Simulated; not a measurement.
The input, for the program:

```yaml
crystal:
  periodic: [false, false, false]
  atoms:
    - {symbol: B, position_ang: [0.000000, 0.000000, 2.774267]}
    - {symbol: C, position_ang: [0.000000, 0.000000, -0.851733]}
    - {symbol: H, position_ang: [0.000000, 0.000000, -1.922535]}
basis:
  gaussian: {orbitals: cc-pVDZ}
magnetization: {spin_polarized: true, initial_magnetization: 2}
correlation: {method: ccsd, electrons: valence}
scf: {lower_state_search: off}
```

```sh
$ dft run in.yaml --threads 1 --pin off --events-out ev --progress --plain --max-ram 2393MiB
```

Log:

```
these checks for a lower state are left out or cut short: stability, starts, cluster_reference, orbital_swaps, neighbouring_geometries, increment
310 factors; integrals over basis functions are off by at most 7.5e-4 eV
mean field evaluation 1: about -1703.6200 eV, gradient 1.4e1 eV
mean field evaluation 2: about -1703.6202 eV, gradient 1.4e1 eV
mean field evaluation 4: about -1705.5478 eV, gradient 5.4e0 eV
mean field evaluation 8: about -1705.7943 eV, gradient 3.7e0 eV
mean field evaluation 16: about -1709.2111 eV, gradient 3.8e-4 eV
mean field -1709.21087922 eV, -62.8123412665 hartree, gradient 1.6e-6 eV, S^2 2.989610; 0 other end points of the search recorded, 0 dependent functions left out
2 core orbitals not correlated: weight in the atoms' cores, before any rotation towards them, 1.000 or more for the frozen orbitals, at most 0.000 for the correlated occupied ones
reference -1709.21087922 eV, -62.8123412665 hartree; 5, 3 occupied and 26, 28 virtual orbitals, 310 factors
second order -2.66920655 eV of doubles, -0.00000000 eV of singles
cycle   1  -3.32636000 eV  change   -6.6e-1 eV  update   7.3e-2
cycle   2  -3.67762182 eV  change   -3.5e-1 eV  update   3.5e-2
cycle   3  -3.70410175 eV  change   -2.6e-2 eV  update   1.1e-2
cycle   4  -3.70854958 eV  change   -4.4e-3 eV  update   4.5e-3
cycle   5  -3.71099498 eV  change   -2.4e-3 eV  update   3.3e-3
cycle   6  -3.70986988 eV  change    1.1e-3 eV  update   2.1e-3
cycle   7  -3.71136804 eV  change   -1.5e-3 eV  update   1.4e-3
cycle   8  -3.71194820 eV  change   -5.8e-4 eV  update   1.2e-3
cycle   9  -3.71108510 eV  change    8.6e-4 eV  update   8.4e-4
cycle  10  -3.71208387 eV  change   -1.0e-3 eV  update   5.6e-4
cycle  11  -3.71234186 eV  change   -2.6e-4 eV  update   3.3e-4
cycle  12  -3.71249027 eV  change   -1.5e-4 eV  update   2.0e-4
cycle  13  -3.71228453 eV  change    2.1e-4 eV  update   1.4e-4
cycle  14  -3.71229008 eV  change   -5.6e-6 eV  update   9.4e-5
cycle  15  -3.71234601 eV  change   -5.6e-5 eV  update   6.4e-5
cycle  16  -3.71237510 eV  change   -2.9e-5 eV  update   4.9e-5
cycle  17  -3.71236699 eV  change    8.1e-6 eV  update   4.0e-5
cycle  18  -3.71234497 eV  change    2.2e-5 eV  update   2.6e-5
cycle  19  -3.71234414 eV  change    8.3e-7 eV  update   1.5e-5
cycle  20  -3.71235736 eV  change   -1.3e-5 eV  update   7.0e-6
cycle  21  -3.71235944 eV  change   -2.1e-6 eV  update   3.4e-6
Total energy: -1712.92323866 eV, -62.9487679596 hartree
Checks for a lower state left out: stability, starts, cluster_reference, orbital_swaps, neighbouring_geometries, increment
```

Ran on 1 thread of Arm Neoverse V2, shared host: 0.3 s wall, 0.08 GiB peak host memory.
